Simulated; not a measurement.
**C2H2S− (SMILES C=[C][S-]) at 5 levels**

We compute a comparison of 5 runs (U-revPBE/STO-3G, U-wB97X/STO-3G, UPBE/STO-3G, RPA@PBE/STO-3G, UCCSD(T)/STO-3G) of C2H2S−. 

Program for the calculation: unnamed code.

2 further runs of the same task are left out: 2 that didn't finish.

## Step 1: The molecule

C2H2S−: 5 atoms, total charge -1, spin state doublet. As SMILES, `C=[C][S-]`. The C2–C1 distance was set to 1.976 Å, away from the relaxed value.

Bond lengths: C2–S3 1.658 Å, C1–H4 1.099 Å, C1–H5 1.089 Å. Angles: H4–C1–H5 113.9°. A long bond or contact: C1–C2 1.976 Å.

## Step 2: A single-point energy at U-revPBE/STO-3G (run 1)

File run.yaml:

```yaml
crystal:
  periodic: [false, false, false]
  atoms:
    - {symbol: C, position_ang: [1.167220, -0.274875, -0.195546]}
    - {symbol: C, position_ang: [-0.712310, -0.058610, 0.375730]}
    - {symbol: S, position_ang: [-2.049070, 0.827820, -0.044820]}
    - {symbol: H, position_ang: [1.649310, 0.268735, -1.019936]}
    - {symbol: H, position_ang: [1.824290, -0.979335, 0.313324]}
basis:
  gaussian:
    orbitals: STO-3G
accuracy: high
magnetization:
  spin_polarized: true
  initial_magnetization: 1
total_charge: -1
hamiltonian:
  xc: {name: revPBE}
```

On the command line:

```
$ dft run run.yaml --threads 1 --pin off --max-ram 2610MiB --events-out events.jsonl --progress --plain --runs-dir runs
```

The program printed:

```text
Warning: RAYON_NUM_THREADS=1 ignored (pool sized by the plan → 1); use --threads N
Functional definition: revPBE
  name "revPBE"
  parameter kappa = 1.245
  parameter beta = 0.06672455060314922
  exchange = pbe_x(kappa = kappa, mu = beta*pi^2/3)
  correlation = pbe_c(beta = beta)
365 factors; integrals over basis functions are off by at most 1.6e-8 eV
mean field evaluation 1: about -12780.8972 eV, gradient 1.7e1 eV
mean field evaluation 2: about -12741.1379 eV, gradient 5.3e1 eV
mean field evaluation 4: about -12782.3856 eV, gradient 1.4e1 eV
mean field evaluation 8: about -12782.2894 eV, gradient 1.4e1 eV
mean field evaluation 16: about -12784.0507 eV, gradient 4.2e-7 eV
mean field evaluation 32: about -12782.8292 eV, gradient 7.1e0 eV
mean field -12784.05065592 eV, -469.8051962645 hartree, gradient 1.6e-8 eV, S^2 0.850090; 6 other end points of the search recorded, 0 dependent functions left out
reference -12784.05065811 eV, -469.8051963448 hartree; 16, 15 occupied and 5, 6 virtual orbitals, 365 factors
Total energy: -12784.05065811 eV, -469.8051963448 hartree
```

Wall time 2.7 s (1 thread of Arm Neoverse V2, shared host); peak memory 0.13 GiB.

## Step 3: The energy at U-wB97X/STO-3G (run 2)

File job.yaml:

```yaml
crystal:
  periodic: [false, false, false]
  atoms:
    - {symbol: C, position_ang: [1.167220, -0.274875, -0.195546]}
    - {symbol: C, position_ang: [-0.712310, -0.058610, 0.375730]}
    - {symbol: S, position_ang: [-2.049070, 0.827820, -0.044820]}
    - {symbol: H, position_ang: [1.649310, 0.268735, -1.019936]}
    - {symbol: H, position_ang: [1.824290, -0.979335, 0.313324]}
basis:
  gaussian:
    orbitals: STO-3G
total_charge: -1
magnetization:
  spin_polarized: true
  initial_magnetization: 1
hamiltonian:
  xc: {name: wB97X}
accuracy: high
```

On the command line:

```
$ dft run job.yaml --threads 1 --pin off --max-ram 2610MiB --events-out events.jsonl --progress --plain --runs-dir runs
```

The program printed:

```text
Warning: RAYON_NUM_THREADS=1 ignored (pool sized by the plan → 1); use --threads N
Functional definition: wB97X
  name "wB97X"
  parameter omega = 0.3/bohr
  parameter cx = 0.157706
  parameter cx1 = 0.726479
  parameter cx2 = 1.04760
  parameter cx3 = -5.70635
  parameter cx4 = 13.2794
  parameter css1 = -4.33879
  parameter css2 = 18.2308
  parameter css3 = -31.7430
  parameter css4 = 17.2901
  parameter cos1 = 2.37031
  parameter cos2 = -11.3995
  parameter cos3 = 6.58405
  parameter cos4 = -3.78132
  exchange = spin_sum(e_x_unif_sr(omega)*poly(b97_u_x, 1 - cx, cx1, cx2, cx3, cx4)) + cx*exact_x_sr(omega)
      + exact_x_lr(omega)
  correlation = spin_sum(e_c_pw_same_spin*poly(b97_u_same, 1, css1, css2, css3, css4))
      + integral(e_c_pw_opposite_spin*poly(b97_u_opposite, 1, cos1, cos2, cos3, cos4))
365 factors; integrals over basis functions are off by at most 1.6e-8 eV
154 factors; integrals over basis functions are off by at most 7.0e-10 eV
mean field evaluation 1: about -12782.0250 eV, gradient 1.9e1 eV
mean field evaluation 2: about -12775.2411 eV, gradient 3.8e1 eV
mean field evaluation 4: about -12784.7841 eV, gradient 1.6e0 eV
mean field evaluation 8: about -12784.8522 eV, gradient 2.8e-1 eV
mean field evaluation 16: about -12784.9418 eV, gradient 3.1e-6 eV
mean field evaluation 32: about -12784.9415 eV, gradient 4.4e-2 eV
mean field evaluation 64: about -12784.7626 eV, gradient 7.0e-3 eV
mean field evaluation 96: about -12784.8103 eV, gradient 8.3e-2 eV
mean field -12784.94175244 eV, -469.8379434573 hartree, gradient 9.6e-8 eV, S^2 1.308703; 7 other end points of the search recorded, 0 dependent functions left out
reference -12784.94175095 eV, -469.8379434026 hartree; 16, 15 occupied and 5, 6 virtual orbitals, 365 factors
Total energy: -12784.94175095 eV, -469.8379434026 hartree
```

It took 23 s on 1 thread of Arm Neoverse V2, shared host; peak memory 0.4 GiB.

Runs 3 to 4 aren't shown in full; the table further down has their settings and results.

## Step 4: The energy at UCCSD(T)/STO-3G (run 5)

Changes to job.yaml since step 3:

```diff
@@ -15,4 +15,7 @@
   initial_magnetization: 1
-hamiltonian:
-  xc: {name: wB97X}
+correlation:
+  method: ccsd_t
+  frozen_orbitals: {C: 1, H: 0, S: 5}
 accuracy: high
+scf:
+  omitted_lower_state_checks: [cluster_reference, increment]
```

On the command line:

```
$ dft run job.yaml --threads 1 --pin off --max-ram 2610MiB --events-out events.jsonl --progress --plain --runs-dir runs
```

The program printed:

```text
Warning: RAYON_NUM_THREADS=1 ignored (pool sized by the plan → 1); use --threads N
[... 16 lines left out ...]
7 core orbitals not correlated: weight in the atoms' cores, before any rotation towards them, 1.000 or more for the frozen orbitals, at most 0.000 for the correlated occupied ones
[... 48 lines left out ...]
Total energy: -12759.27316626 eV, -468.8946403139 hartree
Checks for a lower state left out: cluster_reference, increment
```

It took 0.68 s on 1 thread of Arm Neoverse V2, shared host.

## Step 5: All runs side by side

| run | level | frozen core orbitals | energy (Eh) | ⟨S²⟩ | wall time |
| --- | --- | --- | --- | --- | --- |
| 1 | U-revPBE/STO-3G | – | -469.805196 | 0.850 | 2.7 s |
| 2 | U-wB97X/STO-3G | – | -469.837943 | 1.309 | 23 s |
| 3 | UPBE/STO-3G | – | -469.600414 | 0.838 | 2.6 s |
| 4 | RPA@PBE/STO-3G | 7 | -468.982919 | 0.838 | 3.9 s |
| 5 | UCCSD(T)/STO-3G | 7 | -468.894640 | 1.791 | 0.68 s |

## Step 6: Outcome

| quantity | value |
| --- | --- |
| run 5: total energy | -468.89464 Eh |
| run 5: correlation energy (7 core orbitals frozen) | -148.5 mEh |
| run 5: (T) correction | -6.57 mEh |
| run 5: ⟨S²⟩ of the reference determinant | 1.791 |
| run 5: T1 diagnostic | 0.077 |

What this shows: Totals of different functionals can't be ranked against each other. In runs 1, 2, 3, 4, 5 the basis is minimal, so the values are rough. Spin contamination of the reference: run 5 ⟨S²⟩ = 1.79, run 2 ⟨S²⟩ = 1.31, run 1 ⟨S²⟩ = 0.85. Where it is this large, the reference is a mixture of spin states, and values that rest on it are in doubt. All runs together took 33 s, the longest 23 s.
